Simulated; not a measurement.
Program: an electronic-structure code.

input.yaml

```yaml
crystal:
  periodic: [false, false, false]
  atoms:
    - { symbol: B, position_ang: [-0.189354, -0.001745, -0.11395] }
    - { symbol: H, position_ang: [-0.322498, 0.108521, 1.172936] }
    - { symbol: O, position_ang: [0.978626, -0.432223, -0.550854] }
    - { symbol: H, position_ang: [1.581326, -0.615039, 0.191352] }
    - { symbol: H, position_ang: [-1.119938, 0.286015, -0.826913] }
    - { symbol: Cl, position_ang: [0.783338, -0.297429, 2.517529] }
magnetization:
  spin_polarized: true
  initial_magnetization: 2
basis:
  gaussian: { orbitals: def2-SVP }
hamiltonian:
  xc: pbe0
  dispersion: d4
neb:
  order_check: false
  images: 7
  f_tol: 0.2
  max_iterations: 8
  final_atoms:
    - { symbol: B, position_ang: [0.18660375, -0.1846115, 0.62861639] }
    - { symbol: H, position_ang: [-0.18256323, 1.03732342, 0.44388735] }
    - { symbol: O, position_ang: [1.30543769, -0.60946822, -0.03829893] }
    - { symbol: H, position_ang: [1.34588263, -0.29750312, -0.94796926] }
    - { symbol: H, position_ang: [-0.93003076, -0.20784546, -0.01643386] }
    - { symbol: Cl, position_ang: [-0.01383009, -0.68979511, 2.32029831] }
  initial_path:
    images:
      - { positions_ang: [[-0.189354, -0.001745, -0.11395], [-0.322498, 0.108521, 1.172936], [0.978626, -0.432223, -0.550854], [1.581326, -0.615039, 0.191352], [-1.119938, 0.286015, -0.826913], [0.783338, -0.297429, 2.517529]] }
      - { positions_ang: [[-0.14069175, 0.00161352, -0.08519453], [-0.23737315, 0.08720863, 1.23994431], [1.03857305, -0.33884552, -0.59166982], [1.55250001, -0.71787485, -0.07234337], [-1.097196, 0.22989399, -0.76649589], [0.59568783, -0.21389577, 2.6658593]] }
      - { positions_ang: [[-0.0920295, 0.00497203, -0.05643906], [-0.15224829, 0.06589625, 1.30695262], [1.0985201, -0.24546804, -0.63248564], [1.52367402, -0.82071069, -0.33603874], [-1.074454, 0.17377298, -0.70607878], [0.40803767, -0.13036254, 2.8141896]] }
      - { positions_ang: [[-0.04336725, 0.00833055, -0.02768359], [-0.06712344, 0.04458388, 1.37396093], [1.15846715, -0.15209056, -0.67330146], [1.49484803, -0.92354654, -0.5997341], [-1.051712, 0.11765197, -0.64566167], [0.2203875, -0.04682931, 2.9625199]] }
      - { positions_ang: [[0.005295, 0.01168906, 0.00107188], [0.01800142, 0.02327151, 1.44096923], [1.21841421, -0.05871308, -0.71411728], [1.46602204, -1.02638239, -0.86342947], [-1.02897, 0.06153096, -0.58524456], [0.03273734, 0.03670393, 3.11085019]] }
      - { positions_ang: [[0.05062218, -0.03738608, 0.15795801], [-0.03213975, 0.27678449, 1.19169876], [1.24017008, -0.19640186, -0.54516269], [1.43598719, -0.84416257, -0.88456442], [-1.00423519, -0.00581314, -0.44304188], [0.02109548, -0.14492083, 2.91321222]] }
      - { positions_ang: [[0.09594937, -0.08646122, 0.31484414], [-0.08228091, 0.53029746, 0.94242829], [1.26192595, -0.33409065, -0.3762081], [1.40595234, -0.66194275, -0.90569937], [-0.97950038, -0.07315725, -0.30083921], [0.00945363, -0.32654559, 2.71557425]] }
      - { positions_ang: [[0.14127656, -0.13553636, 0.47173026], [-0.13242207, 0.78381044, 0.69315782], [1.28368182, -0.47177944, -0.20725352], [1.37591749, -0.47972293, -0.92683432], [-0.95476557, -0.14050136, -0.15863653], [-0.00218823, -0.50817035, 2.51793628]] }
      - { positions_ang: [[0.18660375, -0.1846115, 0.62861639], [-0.18256323, 1.03732342, 0.44388735], [1.30543769, -0.60946822, -0.03829893], [1.34588263, -0.29750312, -0.94796926], [-0.93003076, -0.20784546, -0.01643386], [-0.01383009, -0.68979511, 2.32029831]] }
```

Launched with:

```bash
$ dft run input.yaml --threads 1 --pin off --max-ram 2048MiB --backend cpu --events-out ev --progress --plain --runs-dir out
```

Question: Does this input run?

Answer: The program refused the input.

```
Error: a molecule whose nuclei and cores have a total charge of 33 cannot have a net charge of 0 together with 2 unpaired electrons
```

Time and hardware: the PBE0-D4/def2-SVP path search behind this (6 atoms in its input) lasted 0.05 s of wall time on one thread of AMD EPYC 7R43 (Zen 3), with a peak memory of 0.05 GiB. The host was shared, so the time is rough. The program was a development build.
